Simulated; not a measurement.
Saddle point of C2H2ClF3, singlet (C₂H₂ClF₃ (FC(F)C(F)Cl) → C₂HClF₂ (FC(F)=CCl) + HF; bonds formed: F1–H8; bonds broken: F1–C2, C5–H8), PBE0-D4/def2-TZVP structure:

F1  (-1.484, -0.935, -0.425)
C2  (0.344, -0.193, -0.603)
H3  (0.702, -1.206, -0.731)
Cl4  (0.240, 0.763, -1.964)
C5  (0.166, 0.351, 0.702)
F6  (0.858, -0.242, 1.687)
F7  (0.198, 1.676, 0.845)
H8  (-1.025, -0.214, 0.488)
(Å)

Energies are electronic, without zero-point energy. Barriers and step energies count from the start structure reached by relaxing down the imaginary mode; all methods use the PBE0-D4 structures, on which another method's saddle can fall below an end. Computed with an electronic-structure code (basis: def2-TZVPP, with def2-QZVPP for the basis limit); correlated methods freeze the cores. B3LYP uses VWN-RPA correlation. Extrapolation: Hartree–Fock as exp(−7.88 √X), correlation as X^−2.97.

```tsv
method	barrier (kcal/mol)	step energy (kcal/mol)
SPW92	66.31	20.42
PBE-D4	67.01	15.85
BLYP-D4	66.46	14.00
r2SCAN-D4	73.92	19.05
B97M-V	77.53	18.72
PBE0-D4	77.65	18.93
B3LYP-D4	75.15	16.86
r2SCAN0-D4	?	20.72
BHLYP-D4	86.47	21.03
CAM-B3LYP-D4	?	20.05
wB97X-V	81.98	22.26
wB97M-V	79.57	19.68
B2PLYP	78.37	17.62
PBE-QIDH	84.26	20.53
RPA on PBE	79.55	19.58
HF	?	22.93
MP2	83.56	17.34
CCSD	87.54	19.45
CCSD(T)	82.94	18.44
```

Problem. Fill in the withheld barriers. (To be estimated.)

Solution. By the calculation: HF 100.66; CAM-B3LYP-D4 79.35; r2SCAN0-D4 81.54 kcal/mol. Each is the energy of the saddle less that of the start structure, by the same method.

For comparison, the barrier by CCSD(T) at an estimated basis limit (MP2 extrapolated from triple and quadruple zeta, plus CCSD(T) − MP2 in triple zeta) is 81.95 kcal/mol.

The T1 diagnostic stays at or below 0.021.

For scale, one of the runs: CCSD(T)/def2-TZVPP, 225 basis functions (an equivalent command: `dft run in.yaml --threads 4`). Time: 2.8 min of wall clock on 4 CPU threads; the host was shared. Peak host memory: 4.1 GiB.
